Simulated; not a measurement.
Ideal-gas functions of AlH4N, SMILES `[NH2][AlH2]` at 298.15 K and 1 bar, from a frequency run at PBE0-D4/def2-TZVP.

Molar mass 45.02 g/mol, point group C2v (symmetry number 2), electronic degeneracy 1, moments of inertia 5.326, 38.486, 43.812 u Å². Harmonic wavenumbers (cm⁻¹, unscaled): 423, 443, 494, 606, 735, 752, 834, 1568, 1934, 1939, 3607, 3698.

Use S(trans) = R[1.5 ln M + 2.5 ln T − 1.1517]; rotational temperatures θ = 24.2544 K / I; S(rot) = R[ln(√π/σ · √(T³/θAθBθC)) + 1.5]; for each mode x = 1.438777 ν̃/T, S = R[x/(eˣ − 1) − ln(1 − e⁻ˣ)] and H = RT x/(eˣ − 1); 1 cm⁻¹ = 0.0119627 kJ/mol; R = 8.31446 J/(mol·K).

Problem. By hand: the entropy, in J/(mol·K).

Solution. Translation 156.3. Rotation: θ = 4.554, 0.6302, 0.5536 K, giving 80.6. Vibration, mode by mode: 3.69, 3.42, 2.82, 1.84, 1.12, 1.05, 0.76, 0.04, 0.01, 0.01, 0.00, 0.00, in all 14.7. Electronic 0.0. Sum 251.6 J/(mol·K).

Problem. By hand: H − E and G − E in kJ/mol, counted from the electronic energy.

Solution. Zero-point energy ½ × 17033 × 0.0119627 = 101.9; thermal vibration 3.2; translation, rotation and pV give 4 RT = 9.9. H − E = 115.0 kJ/mol, and G − E = 115.0 − 298.15 × 251.6/1000 = 40.0 kJ/mol.

Vibration gives 6 % of the entropy.

Wall-clock times of runs on this molecule (6 atoms): PBE0-D4/def2-TZVP relaxation, 10 s; PBE0-D4/def2-TZVP vibrational analysis, 46 s. They ran on 2 threads (processor not recorded). The program was a development build.
